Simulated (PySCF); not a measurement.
**[CH3]+ (SMILES [CH3+]): levels of theory compared**

Aim: a comparison of 6 runs (M06-2X/6-31G, UPBE0/6-31G, wB97X-V/6-31G, CCSDT(Q)/6-31G, NEVPT2(2,2)/6-31G, NEVPT2(6,7)/6-31G) of [CH3]+. The job is set up through a Python script.

Program for the calculation: PySCF 2.14.0.

4 further runs of the same task are left out: 4 set aside as unsound or not needed.

## (1) The structure to begin with

The species is [CH3]+ (4 atoms), meant as a singlet with charge +1. As SMILES, `[CH3+]`. The C1–H2 distance was set to 1.324 Å, away from the relaxed value.

Bond lengths: C1–H3 1.103 Å, C1–H4 1.103 Å. Angles: H3–C1–H4 120.0°. A long bond or contact: C1–H2 1.324 Å.

## (2) The energy at M06-2X/6-31G (run 1)

The input, run.py:

```python
from pyscf import gto, dft

mol = gto.Mole()
mol.atom = '''
C     -0.101843    -0.229356    -0.333478
H      0.513911     1.141640     1.667060
H     -1.995500    -0.034752    -1.182475
H      1.275522    -1.563106    -1.151503
'''
mol.max_memory = 1860
mol.verbose = 3
mol.unit = 'bohr'
mol.spin = 0
mol.charge = 1
mol.basis = '6-31g'
mol.build()

myscf = dft.RKS(mol)
myscf.xc = 'm06-2x'
myscf.grids.level = 5
myscf.conv_tol = 1e-10
myscf.kernel()
if not myscf.converged:
    myscf = myscf.newton().run(myscf.mo_coeff, myscf.mo_occ)

energy = myscf.e_tot
print('Final energy', energy)
```

Started as:

```sh
$ OMP_NUM_THREADS=1 python run.py
```

What it wrote:

```text
converged SCF energy = -39.4188917068246
Final energy -39.418891706824596
```

Wall time 1.9 s (1 thread of Arm Neoverse V1, shared host); peak memory 0.17 GiB.

## (3) A single-point energy at UPBE0/6-31G (run 2)

The input, run.py:

```python
from pyscf import gto, dft

mol = gto.M(
    atom='''
C     -0.053893    -0.121370    -0.176469
H      0.271950     0.604130     0.882170
H     -1.055973    -0.018390    -0.625739
H      0.674977    -0.827160    -0.609349
''',
    basis='6-31g',
    max_memory=1860,
    verbose=3,
    spin=0,
    charge=1,
)

calc0 = dft.UKS(mol)
calc0.xc = 'pbe0'
calc0.grids.level = 5
calc0.conv_tol = 1e-10
calc0.kernel()
if not calc0.converged:
    calc0 = calc0.newton().run(calc0.mo_coeff, calc0.mo_occ)
for _ in range(3):
    mo, _, stable, _ = calc0.stability(return_status=True)
    if stable:
        break
    calc0.kernel(calc0.make_rdm1(mo, calc0.mo_occ))

e_tot = calc0.e_tot
print('E = %.10f Eh' % e_tot)
```

Started as:

```sh
$ OMP_NUM_THREADS=1 python run.py
```

What it wrote:

```text
converged SCF energy = -39.3885633377174  <S^2> = 5.5875304e-12  2S+1 = 1
<class 'pyscf.dft.uks.UKS'> wavefunction is stable in the internal stability analysis
E = -39.3885633377 Eh
```

Wall time 4.5 s (1 thread of Arm Neoverse V1, shared host); peak memory 0.32 GiB.

## (4) A single-point energy at wB97X-V/6-31G (run 3)

The input, calc.py:

```python
from pyscf import gto, dft

system = gto.Mole()
system.atom = 'C -0.053893 -0.121370 -0.176469; H 0.271950 0.604130 0.882170; H -1.055973 -0.018390 -0.625739; H 0.674977 -0.827160 -0.609349'
system.basis = '6-31g'
system.verbose = 3
system.charge = 1
system.max_memory = 1860
system.build()

mf = dft.RKS(system, xc='wb97x-v')
mf.conv_tol = 1e-10
mf.nlcgrids.level = 1
mf.grids.level = 5
mf.kernel()
if not mf.converged:
    mf = mf.newton().run(mf.mo_coeff, mf.mo_occ)

etot = mf.e_tot
print('E(%s) = %.9f' % ('WB97X-V', etot))
```

Started as:

```sh
$ OMP_NUM_THREADS=1 python calc.py
```

What it wrote:

```text
converged SCF energy = -39.4334565379746
E(WB97X-V) = -39.433456538
```

It took 6.3 s on 1 thread of Arm Neoverse V1, shared host; peak memory 0.16 GiB.

Runs 4 to 5 aren't shown in full; the table further down has their settings and results.

## (5) A single-point energy at NEVPT2(6,7)/6-31G (run 6)

The input, calc.py:

```python
import numpy
from pyscf import gto, scf, mp, mcscf, mrpt

mol = gto.M(
    atom=[
    ('C', (-0.053893, -0.121370, -0.176469)),
    ('H', (0.271950, 0.604130, 0.882170)),
    ('H', (-1.055973, -0.018390, -0.625739)),
    ('H', (0.674977, -0.827160, -0.609349)),
],
    verbose=3,
    max_memory=1860,
    charge=1,
    basis='6-31g',
)

calc0 = scf.RHF(mol)
calc0.conv_tol = 1e-10
calc0.kernel()
if not calc0.converged:
    calc0 = calc0.newton().run(calc0.mo_coeff, calc0.mo_occ)

pt = mp.MP2(scf.addons.convert_to_uhf(calc0)).run()
noons, natorbs = mcscf.addons.make_natural_orbitals(pt)
print('natural occupations', numpy.round(noons[:40], 4))
cas = mcscf.CASSCF(calc0, 7, 6)
cas.fix_spin_(ss=0.0)
cas.natorb = True
cas.kernel(natorbs)
e_pt2 = mrpt.NEVPT(cas).kernel()
e_final = cas.e_tot + e_pt2
print('Final energy', e_final)
```

Started as:

```sh
$ OMP_NUM_THREADS=1 python calc.py
```

What it wrote:

```text
converged SCF energy = -39.1871859374955
E(UMP2) = -39.2586667212536  E_corr = -0.0714807837581601
E(SCS-UMP2) = -39.2655991500385  E_corr = -0.0784132125430815
natural occupations [1.9999e+00 1.9850e+00 1.9823e+00 1.9771e+00 1.7800e-02 1.2400e-02
 1.1000e-02 5.8000e-03 3.0000e-03 2.6000e-03 1.9000e-03 4.0000e-04
 4.0000e-04 1.0000e-04 1.0000e-04]
CASSCF energy = -39.2615196323525
CASCI E = -39.2615196323525  E(CI) = -13.1220454036326  S^2 = 0.0000000
Sr    (-1)',   E = -0.00820998486013
Si    (+1)',   E = -0.00027380284733
Sijrs (0)  ,   E = -0.00004192413462
Sijr  (+1) ,   E = -0.00016154468766
Srsi  (-1) ,   E = -0.00004802736525
Srs   (-2) ,   E = -0.00513580356655
Sij   (+2) ,   E = -0.00017133337657
Sir   (0)' ,   E = -0.00032101010267
Nevpt2 Energy = -0.014363430940776
Final energy -39.27588306329329
```

It took 1.3 s on 1 thread of Arm Neoverse V1, shared host; peak memory 0.12 GiB.

## (6) The series

| run | level | follow instability | nlc grid | energy (Eh) | HOMO energy (eV) | LUMO energy (eV) | HOMO–LUMO gap (eV) | wall time |
| --- | --- | --- | --- | --- | --- | --- | --- | --- |
| 1 | M06-2X/6-31G | – | – | -39.418892 | -21.67 | -11.26 | 10.41 | 1.9 s |
| 2 | UPBE0/6-31G | yes | – | -39.388563 | -20.38 | -12.74 | 7.64 | 4.5 s |
| 3 | wB97X-V/6-31G | – | 1 | -39.433457 | -22.96 | -10.03 | 12.93 | 6.3 s |
| 4 | CCSDT(Q)/6-31G | – | – | -39.278706 | -23.98 | -7.47 | 16.51 | 0.99 s |
| 5 | NEVPT2(2,2)/6-31G | – | – | -39.264469 | -23.98 | -7.47 | 16.51 | 0.89 s |
| 6 | NEVPT2(6,7)/6-31G | – | – | -39.275883 | -23.98 | -7.47 | 16.51 | 1.3 s |

## (7) Outcome

| quantity | value |
| --- | --- |
| run 6: total energy | -39.27588 Eh |
| run 6: HOMO energy (Hartree–Fock orbitals) | -23.98 eV |
| run 6: LUMO energy (Hartree–Fock orbitals) | -7.47 eV |
| run 6: HOMO–LUMO gap (Hartree–Fock orbitals) | 16.51 eV |

Over runs 1, 2, 3 the HOMO–LUMO gap runs from 7.64 eV (UPBE0/6-31G) to 12.93 eV (wB97X-V/6-31G). Totals of different functionals can't be ranked against each other. All runs together took 16 s, the longest 6.3 s.
